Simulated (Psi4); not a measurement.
# CH4N (methyl amino radical) at U-r2SCAN/def2-TZVP

What is the energy change on altering one bond length of CH4N (methyl amino radical) at U-r2SCAN/def2-TZVP? 

The results are computed with Psi4 1.11.

1 further run of the same task is left out (set aside as unsound or not needed).

### 1 The structure to begin with

The species is CH4N (6 atoms), meant as a doublet with charge 0. As SMILES, `C[NH]`. The shape is that of a PBE0-D4/def2-TZVP optimisation.

Bond lengths: C1–N2 1.430 Å, C1–H3 1.101 Å, C1–H4 1.091 Å, C1–H5 1.101 Å, N2–H6 1.025 Å. Angles: C1–N2–H6 106.9°, N2–C1–H3 111.4°, N2–C1–H4 110.8°, N2–C1–H5 111.7°, H3–C1–H4 108.5°, H3–C1–H5 105.6°, H4–C1–H5 108.6°.

### 2 Energy and gradient at U-r2SCAN/def2-TZVP

Input file input.inp:

```
memory 1600 MB

molecule mol {
  0 2
  C     -0.068100    -0.273300    -0.237300
  N     -0.284200     0.423100     0.992400
  H     -0.267300     0.373500    -1.106000
  H     -0.712900    -1.151300    -0.303700
  H      0.978900    -0.597100    -0.342200
  H      0.353600     1.225100     0.996700
  symmetry c1
  no_reorient
  no_com
}

set {
  basis def2-TZVP
  reference uks
  puream true
  e_convergence 1e-09
  d_convergence 1e-08
  scf_type pk
  dft_radial_points 99
  dft_spherical_points 590
  maxiter 200
}

E, wfn = gradient('r2scan', return_wfn=True)
oeprop(wfn, 'DIPOLE', 'LOWDIN_CHARGES', 'WIBERG_LOWDIN_INDICES')
print_variables()
```

On the command line:

```
psi4 -i input.inp -o input.out -n 1
```

input.out:

```text
[...]
  Running in c1 symmetry.
[...]
  Nuclear repulsion =   36.269361583998482
[...]
  Multiplicity = 2
[...]
  Nalpha       = 9
  Nbeta        = 8
[...]
    Number of basis functions: 86
[...]
   @UKS iter   1:   -94.91413344667038   -2.83343e-01   8.43327e-03 ADIIS/DIIS
[...]
   @UKS iter  12:   -95.17152885086463   -5.94014e-12   6.88998e-09 DIIS
[...]
   @S^2 Observed:                7.558570009E-01
[...]
    Orbital Energies [Eh]
    ---------------------
    Alpha Occupied:
       1A    -14.176906     2A    -10.058112     3A     -0.852548
       4A     -0.623498     5A     -0.442347     6A     -0.414452
       7A     -0.374861     8A     -0.257162     9A     -0.244417
    Alpha Virtual:
      10A      0.045763    11A      0.086650    12A      0.120155
      13A      0.129922    14A      0.154935    15A      0.234166
      16A      0.240225    17A      0.301783    18A      0.367627
      19A      0.389482    20A      0.390050    21A      0.427891
      22A      0.466460    23A      0.487835    24A      0.513341
      25A      0.521483    26A      0.615830    27A      0.653731
[...]
  @UKS Final Energy:   -95.17152885086463
   => Energetics <=
    Nuclear Repulsion Energy =             36.2693615839984815
    One-Electron Energy =                -199.3993418067175867
    Two-Electron Energy =                  81.6964682154140718
    DFT Exchange-Correlation Energy =     -13.7380168435596097
    Empirical Dispersion Energy =           0.0000000000000000
    VV10 Nonlocal Energy =                  0.0000000000000000
    Total Energy =                        -95.1715288508646324
[...]
  -Total Gradient:
     Atom            X                  Y                   Z
    ------   -----------------  -----------------  -----------------
       1       -0.000063557696     0.001283915551     0.001891580013
       2        0.001618008203    -0.000166541049    -0.002931595386
       3       -0.000214746778    -0.000159184087     0.000504039646
       4        0.000109150285     0.000151428785     0.000016706962
       5       -0.000463316249     0.000033946287     0.000331402842
       6       -0.001046239208    -0.001135219350     0.000293706099
[...]
 Multipole Moments:
 ------------------------------------------------------------------------------------
     Multipole            Electronic (a.u.)      Nuclear  (a.u.)        Total (a.u.)
 ------------------------------------------------------------------------------------
 L = 1.  Multiply by 2.5417464519 to convert [e a0] to [Debye]
 Dipole X            :          4.3460402           -3.8658127            0.4802275
 Dipole Y            :         -2.0883141            2.2149480            0.1266339
 Dipole Z            :         -9.6165158            9.0098362           -0.6066796
 Magnitude           :                                                    0.7840374
[...]
```

Run time: 93 s. Hardware: 1 thread of Intel Xeon Platinum 8375C at 2.90GHz (Ice Lake), shared host; peak memory 1 GiB.

### 3 The distorted shape

Input file ch4n.xyz:

```xyz
6
CH4N
C      0.091263    -0.790750     0.457673
N     -0.124837    -0.094350     1.687373
H     -0.267300     0.373500    -1.106000
H     -0.553537    -1.668750     0.391273
H      1.138263    -1.114550     0.352773
H      0.512963     0.707650     1.691673
```

Input file ch4n.py:

```python
import psi4

psi4.set_memory(1600000000)
psi4.set_num_threads(1)
psi4.set_output_file('output.dat', False)

with open('ch4n.xyz') as f:
    atoms = ''.join(f.readlines()[2:])
molecule = psi4.geometry('0 2\n' + atoms + 'symmetry c1\nno_reorient\nno_com')

psi4.set_options({
    'basis': 'def2-TZVP',
    'reference': 'uks',
    'puream': True,
    'e_convergence': 1e-09,
    'd_convergence': 1e-08,
    'scf_type': 'pk',
    'dft_radial_points': 99,
    'dft_spherical_points': 590,
    'maxiter': 200,
})

energy_value, wavefunction = psi4.gradient('R2SCAN', return_wfn=True)
psi4.oeprop(wavefunction, 'DIPOLE', 'QUADRUPOLE', 'MAYER_INDICES')
print('gradient / Eh bohr^-1')
print(energy_value.np.round(6))
print(f'energy = {wavefunction.energy():.10f} Eh')
for k, v in sorted(psi4.core.scalar_variables().items()):
    print(f'{k:45s} {v:18.10f}')
```

On the command line:

```
python ch4n.py
```

output.dat:

```text
[...]
  Running in c1 symmetry.
[...]
  Nuclear repulsion =   34.304649237027739
[...]
  Multiplicity = 2
[...]
  Nalpha       = 9
  Nbeta        = 8
[...]
    Number of basis functions: 86
[...]
   @UKS iter   1:   -94.58867071113370   -1.35373e-01   1.00257e-02 ADIIS/DIIS
[...]
   @UKS iter  15:   -95.07380805397123   -1.05587e-11   9.13416e-09 DIIS
[...]
   @S^2 Observed:                9.071605443E-01
[...]
  @UKS Final Energy:   -95.07380805397123
   => Energetics <=
    Nuclear Repulsion Energy =             34.3046492370277392
    One-Electron Energy =                -195.3188552592778535
    Two-Electron Energy =                  79.5154001977799822
    DFT Exchange-Correlation Energy =     -13.5750022295011110
    Empirical Dispersion Energy =           0.0000000000000000
    VV10 Nonlocal Energy =                  0.0000000000000000
    Total Energy =                        -95.0738080539712342
[...]
  -Total Gradient:
     Atom            X                  Y                   Z
    ------   -----------------  -----------------  -----------------
       1        0.002186265983    -0.017261429646    -0.059139728914
       2        0.005081686199     0.015092977207     0.062610960976
       3       -0.006903573617     0.022143497086    -0.027704041012
       4        0.007372270035    -0.007497655472     0.009782785296
       5       -0.000446558143    -0.016423995236     0.018159101877
       6       -0.007405187039     0.004051091989    -0.003708236686
[...]
 Multipole Moments:
 ------------------------------------------------------------------------------------
     Multipole            Electronic (a.u.)      Nuclear  (a.u.)        Total (a.u.)
 ------------------------------------------------------------------------------------
 L = 1.  Multiply by 2.5417464519 to convert [e a0] to [Debye]
 Dipole X            :         -0.3956416            0.9526261            0.5569845
 Dipole Y            :         13.3721141          -13.4304725           -0.0583584
 Dipole Z            :        -30.3346165           30.0227744           -0.3118421
 Magnitude           :                                                    0.6410015
 L = 2.  Multiply by 1.3450342976 to convert [e a0^2] to [Debye ang]
 Quadrupole XX       :        -17.9496066            7.4838439          -10.4657626
 Quadrupole XY       :          1.7200966           -1.5438540            0.1762427
[...]
```

The script printed:

```text
gradient / Eh bohr^-1
[[ 0.002186 -0.017261 -0.05914 ]
 [ 0.005082  0.015093  0.062611]
 [-0.006904  0.022143 -0.027704]
 [ 0.007372 -0.007498  0.009783]
 [-0.000447 -0.016424  0.018159]
 [-0.007405  0.004051 -0.003708]]
energy = -95.0738080540 Eh
CURRENT ENERGY                                    -95.0738080540
CURRENT REFERENCE ENERGY                          -95.0738080540
DD SOLVATION ENERGY                                 0.0000000000
DFT FUNCTIONAL TOTAL ENERGY                       -95.0738080540
DFT TOTAL ENERGY                                  -95.0738080540
DFT VV10 ENERGY                                     0.0000000000
DFT XC ENERGY                                     -13.5750022295
GRID ELECTRONS ALPHA                                9.0000000783
GRID ELECTRONS BETA                                 8.0000001271
GRID ELECTRONS TOTAL                               17.0000002054
NUCLEAR REPULSION ENERGY                           34.3046492370
ONE-ELECTRON ENERGY                              -195.3188552593
PCM POLARIZATION ENERGY                             0.0000000000
PE ENERGY                                           0.0000000000
SCF ITERATION ENERGY                              -95.0738080540
SCF ITERATIONS                                     15.0000000000
SCF TOTAL ENERGY                                  -95.0738080540
TWO-ELECTRON ENERGY                                79.5154001978
XC GRID RADIAL POINTS                              99.0000000000
XC GRID SPHERICAL POINTS                          590.0000000000
XC GRID TOTAL POINTS                           337343.0000000000
```

It took 98 s on 1 thread of Intel Xeon Platinum 8375C at 2.90GHz (Ice Lake), shared host; peak memory 0.98 GiB.

### 4 Summary of results

Level: U-r2SCAN/def2-TZVP.

| quantity | value |
| --- | --- |
| first shape: total energy | -95.17153 Eh |
| first shape: dipole moment | 1.99 D |
| first shape: HOMO energy (highest over α and β) | -6.44 eV |
| first shape: LUMO energy (lowest over α and β) | -2.90 eV |
| first shape: ⟨S²⟩ | 0.756 |
| first shape: largest force on an atom | 0.172 eV/Å |
| distorted shape: total energy | -95.07381 Eh |
| distorted shape: dipole moment | 1.63 D |
| distorted shape: HOMO energy (highest over α and β) | -6.53 eV |
| distorted shape: LUMO energy (lowest over α and β) | -3.58 eV |
| distorted shape: ⟨S²⟩ | 0.907 |
| distorted shape: largest force on an atom | 3.322 eV/Å |
| energy change with the C1–H3 bond stretched from 1.101 to 1.982 Å | 2.659 eV |

**Reading.** With the C1–H3 bond stretched from 1.101 to 1.982 Å the energy rises by 2.66 eV (257 kJ/mol). The first shape isn't relaxed at this level, so the change isn't measured from a minimum. ⟨S²⟩ (distorted shape) is 0.91 where a pure doublet has 0.75: the reference is spin-contaminated.
